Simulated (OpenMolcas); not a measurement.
# C3H8O (methoxyethane), step by step

We compute a single-point energy (HF/ANO-RCC-MB), then a single-point energy (CASSCF(6,6)/ANO-RCC-VDZ), then a single-point energy (CASPT2(6,6)/ANO-RCC-VDZ) of C3H8O (methoxyethane). 

Program for the calculation: OpenMolcas 26.06.

**1. The structure to begin with**

C3H8O has 12 atoms, charge 0, and is taken as a singlet. As SMILES, `CCOC`. Geometry: relaxed at PBE0-D4/def2-TZVP. This is one conformer, not always the lowest.

Bond lengths: C1–C2 1.507 Å, C2–O3 1.405 Å, O3–C4 1.399 Å, C1–H5 1.092 Å, C1–H6 1.092 Å, C1–H7 1.092 Å, C2–H8 1.102 Å, C2–H9 1.102 Å, C4–H10 1.090 Å, C4–H11 1.100 Å, C4–H12 1.100 Å. Some angles: C1–C2–O3 108.9°, C2–O3–C4 112.4°, C1–C2–H8 110.6°, C1–C2–H9 110.6°, O3–C2–H8 109.9°, O3–C2–H9 109.9°, C2–C1–H5 110.6°, C2–C1–H6 110.6°, C2–C1–H7 110.4°, O3–C4–H10 107.7°.

**2. The energy at HF/ANO-RCC-MB (DKH2) (run 1)**

step1.inp reads:

```
&GATEWAY
  COORD
  12
  angstrom
  C       -1.552400       0.504300       0.733800
  C       -0.424200      -0.307900       0.152000
  O        0.626400       0.556900      -0.197600
  C        1.717300      -0.124000      -0.747300
  H       -1.913800       1.234400       0.007100
  H       -1.218500       1.042600       1.623000
  H       -2.383900      -0.145800       1.014400
  H       -0.764400      -0.862800      -0.737000
  H       -0.068400      -1.054400       0.880100
  H        2.482200       0.614500      -0.988900
  H        2.138100      -0.852700      -0.039400
  H        1.438600      -0.660100      -1.666100
  BASIS = ANO-RCC-MB
  GROUP = NoSym

&SEWARD

&SCF
  PRORBITALS = 0
```

The run is started by

```bash
$ export MOLCAS_MEM=1860
$ pymolcas step1.inp > step1.log
```

Log:

```text
--- Start Module: gateway ---
[...]
--- Stop Module: gateway /rc=_RC_ALL_IS_WELL_ ---
--- Start Module: seward ---
[...]
      Basis functions           28
--- Stop Module: seward /rc=_RC_ALL_IS_WELL_ ---
[...]
--- Start Module: scf ---
[...]
       Convergence after   9 Iterations
[...]
::    Total SCF energy                               -192.9796326226
[...]
      Total spin, S                                     0.0000000000
[...]
      Total electronic charge=   34.000000
      Total            charge=   -0.000000
[...]
      Dipole Moment (debye):
      Origin of the operator (angstrom)=    0.1101    0.1513   -0.0234
                   X= -6.1295E-02               Y= -1.6133E+00               Z= -1.6435E-01           Total=  1.6228E+00
      Quadrupole Moment (debye*angstrom):
[...]
--- Stop Module: scf /rc=_RC_ALL_IS_WELL_ ---
[...]
```

Run time: 3.3 s. Hardware: 1 thread of Intel Xeon Platinum 8488C (Sapphire Rapids), shared host; peak memory 0.38 GiB.

**3. A single-point energy at CASSCF(6,6)/ANO-RCC-VDZ (DKH2, RICD fitting) (run 2)**

step2.inp reads:

```
&gateway
  coord
  12
  angstrom
  C       -1.552400       0.504300       0.733800
  C       -0.424200      -0.307900       0.152000
  O        0.626400       0.556900      -0.197600
  C        1.717300      -0.124000      -0.747300
  H       -1.913800       1.234400       0.007100
  H       -1.218500       1.042600       1.623000
  H       -2.383900      -0.145800       1.014400
  H       -0.764400      -0.862800      -0.737000
  H       -0.068400      -1.054400       0.880100
  H        2.482200       0.614500      -0.988900
  H        2.138100      -0.852700      -0.039400
  H        1.438600      -0.660100      -1.666100
  basis = ANO-RCC-MB
  group = NoSym

&seward

&rasscf
  fileorb = $CurrDir/step1.ScfOrb
  alter = 3
  1 8 15
  1 9 16
  1 18 27
  spin = 1
  nactel = 6 0 0
  inactive = 14
  ras2 = 6
  orblisting = Nothing
>>> COPY $Project.RunFile RUNFIL1
>>> COPY $Project.RasOrb INPORB

&gateway
  coord
  12
  angstrom
  C       -1.552400       0.504300       0.733800
  C       -0.424200      -0.307900       0.152000
  O        0.626400       0.556900      -0.197600
  C        1.717300      -0.124000      -0.747300
  H       -1.913800       1.234400       0.007100
  H       -1.218500       1.042600       1.623000
  H       -2.383900      -0.145800       1.014400
  H       -0.764400      -0.862800      -0.737000
  H       -0.068400      -1.054400       0.880100
  H        2.482200       0.614500      -0.988900
  H        2.138100      -0.852700      -0.039400
  H        1.438600      -0.660100      -1.666100
  basis = ANO-RCC-VDZ
  group = NoSym
  ricd

&seward
>>> COPY $Project.RunFile RUNFIL2

&expbas

&rasscf
  fileorb = $Project.ExpOrb
  spin = 1
  nactel = 6 0 0
  inactive = 14
  ras2 = 6
  orblisting = Nothing
  orbappear = Compact
```

The run is started by

```bash
$ export MOLCAS_MEM=1860
$ pymolcas step2.inp > step2.log
```

Log:

```text
--- Start Module: gateway ---
[...]
--- Stop Module: gateway /rc=_RC_ALL_IS_WELL_ ---
[...]
      Basis functions           28
[...]
      Number of active orbitals                  6
[...]
      Spin quantum number                      0.0
[...]
      Active orbitals                            6
[...]
      Number of CSFs                           175
[...]
      Number of root(s) required                 1
[...]
      Convergence after 30 iterations
[...]
      printout of CI-coefficients larger than  0.05 for root  1
      energy=    -193.026494
      conf/sym  111111     Coeff  Weight
             1  222000  -0.98557 0.97135
            13  220020   0.06063 0.00368
            27  u2d0ud   0.05586 0.00312
      Natural orbitals and occupation numbers for root  1
      sym 1:   1.983555   1.982085   1.976504   0.017593   0.020581   0.019681
      ************************************************************************************************************************
      *                                                    Final results                                                     *
[...]
::    RASSCF root number  1 Total energy:   -193.02649357
[...]
      Basis functions           52
[...]
--- Start Module: expbas ---
[...]
--- Start Module: rasscf ---
[...]
      Convergence after 11 iterations
[...]
      Natural orbitals and occupation numbers for root  1
      sym 1:   1.982432   1.981291   1.976311   0.018165   0.021414   0.020388
      ************************************************************************************************************************
      *                                                    Final results                                                     *
[...]
::    RASSCF root number  1 Total energy:   -193.21253310
[...]
      Total electronic charge=   34.000000
      Total            charge=   -0.000000
[...]
```

Run time: 7.5 s. Hardware: 1 thread of Intel Xeon Platinum 8488C (Sapphire Rapids), shared host; peak memory 0.38 GiB.

**4. A single-point energy at CASPT2(6,6)/ANO-RCC-VDZ (DKH2, RICD fitting, ipea shift 0.25 Eh, pt2 variant SS) (run 3)**

step3.inp reads:

```
&GATEWAY
COORD
12
angstrom
C       -1.552400       0.504300       0.733800
C       -0.424200      -0.307900       0.152000
O        0.626400       0.556900      -0.197600
C        1.717300      -0.124000      -0.747300
H       -1.913800       1.234400       0.007100
H       -1.218500       1.042600       1.623000
H       -2.383900      -0.145800       1.014400
H       -0.764400      -0.862800      -0.737000
H       -0.068400      -1.054400       0.880100
H        2.482200       0.614500      -0.988900
H        2.138100      -0.852700      -0.039400
H        1.438600      -0.660100      -1.666100
BASIS=ANO-RCC-VDZ
GROUP=NoSym
RICD
&SEWARD
&RASSCF
FILEORB=$CurrDir/step2.RasOrb
SPIN=1
NACTEL=6 0 0
INACTIVE=14
RAS2=6
ORBLISTING=Nothing
ORBAPPEAR=Compact
&CASPT2
IMAGINARY=0.2
```

The run is started by

```bash
$ export MOLCAS_MEM=1860
$ pymolcas step3.inp > step3.log
```

Log:

```text
--- Start Module: gateway ---
[...]
--- Stop Module: gateway /rc=_RC_ALL_IS_WELL_ ---
[...]
      Basis functions           52
[...]
--- Start Module: rasscf ---
[...]
      Number of active orbitals                  6
[...]
      Spin quantum number                      0.0
[...]
      Active orbitals                            6
[...]
      Number of CSFs                           175
[...]
      Number of root(s) required                 1
[...]
      Convergence after  4 iterations
[...]
      printout of CI-coefficients larger than  0.05 for root  1
      energy=    -193.212533
      conf/sym  111111     Coeff  Weight
             1  222000  -0.98505 0.97032
            13  220020   0.06242 0.00390
            21  2ud0ud   0.05588 0.00312
            27  u2d0ud   0.05381 0.00290
      Natural orbitals and occupation numbers for root  1
      sym 1:   1.982432   1.981290   1.976311   0.018165   0.021414   0.020388
      ************************************************************************************************************************
      *                                                    Final results                                                     *
[...]
::    RASSCF root number  1 Total energy:   -193.21253310
[...]
      Total electronic charge=   34.000000
      Total            charge=   -0.000000
[...]
      Dipole Moment (debye):
      Origin of the operator (angstrom)=    0.1101    0.1513   -0.0234
                   X= -3.0425E-02               Y= -1.9734E+00               Z= -2.1980E-01           Total=  1.9858E+00
      Quadrupole Moment (debye*angstrom):
[...]
--- Stop Module: rasscf /rc=_RC_ALL_IS_WELL_ ---
[...]
      E2 (Variational):          -0.3475606782
      Total energy:            -193.5600937756
[...]
      Reference weight:           0.88892
[...]
::    CASPT2 Root  1     Total energy:   -193.56009378
[...]
```

Wall time 3.3 s (1 thread of Intel Xeon Platinum 8488C (Sapphire Rapids), shared host); peak memory 0.082 GiB.

**5. Results**

| quantity | value |
| --- | --- |
| run 1, HF/ANO-RCC-MB: total energy | -192.97963 Eh |
| run 1, HF/ANO-RCC-MB: dipole moment | 1.62 D |
| run 1, HF/ANO-RCC-MB: HOMO energy | -12.16 eV |
| run 1, HF/ANO-RCC-MB: LUMO energy | 10.88 eV |
| run 1, HF/ANO-RCC-MB: HOMO–LUMO gap | 23.04 eV |
| run 2, CASSCF(6,6)/ANO-RCC-VDZ: total energy | -193.21253 Eh |
| run 2, CASSCF(6,6)/ANO-RCC-VDZ: dipole moment (CASSCF density) | 1.99 D |
| run 3, CASPT2(6,6)/ANO-RCC-VDZ: total energy | -193.56009 Eh |
| run 3, CASPT2(6,6)/ANO-RCC-VDZ: dipole moment (CASSCF density) | 1.99 D |

**Reading.** Mulliken charges (run 2, CASSCF(6,6)/ANO-RCC-VDZ) run from -0.52 on O3 to +0.14 on C2; they depend strongly on the basis. Mulliken charges (run 3, CASPT2(6,6)/ANO-RCC-VDZ) of the CASSCF density run from -0.52 on O3 to +0.14 on C2.
